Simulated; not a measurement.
## Structure relaxation of In2Se

Level of theory: DFT PBE, scalar-relativistic, plane waves, PAW. Cutoff 420 eV, Γ-centred k mesh, Gaussian smearing, no spin polarisation in the final step.

In2Se was placed on the anti-CaC2 structure type (I4/mmm, No. 139), with Se in place of Ca, In in place of C, at a guessed volume.

```
CELL_PARAMETERS angstrom
-2.28754 2.28754 3.75180
2.28754 -2.28754 3.75180
2.28754 2.28754 -3.75180
ATOMIC_POSITIONS crystal
In 0.59300 0.59300 0.00000
In 0.40700 0.40700 0.00000
Se 0.00000 0.00000 0.00000
```

Cell and atoms relax at zero pressure; the relaxation can't lower the symmetry of the start. After a coarse first stage the cell is made exact in the group found at 0.06 Å.

Formation energies are uncorrected and refer to the elements' standard structures at the same level.

Problem. Which crystal results?

Solution. It keeps I4/mmm (No. 139), but not the shape of the type it started on. The result has the MoSi2 (C11b) structure. Conventional cell: a = 3.720 Å, c = 11.830 Å. In has 4 Se at 3.14 Å, 1 In at 3.42 Å and 8 In at 3.63–3.72 Å; Se is coordinated by 8 In at 3.14 Å.

```xyz
3
Lattice="-1.8602 1.8602 5.9149 1.8602 -1.8602 5.9149 1.8602 1.8602 -5.9149" Properties=species:S:1:pos:R:3 pbc="T T T"
In    0.0000    0.0000    7.6239
In    0.0000    0.0000    4.2059
Se    0.0000    0.0000    0.0000
```

Problem. What are its volume, energy, density and gap?

Solution. The volume per atom is 27.29 Å³ and the density is 6.26 g/cm³. The energy over the elements is -0.22 eV/atom and the gap on the 18×18×18 mesh is 0 eV (a metal).

The final run used a 18×18×18 mesh on its 3-atom cell and 0.10 eV smearing. For metals, differences of a few meV/atom aren't resolved. A structure relaxed within its symmetry needn't be a true minimum.

Cost: 3 runs of about 4.6 core-minutes in all, on Intel Xeon Platinum 8488C (Sapphire Rapids) (shared hosts).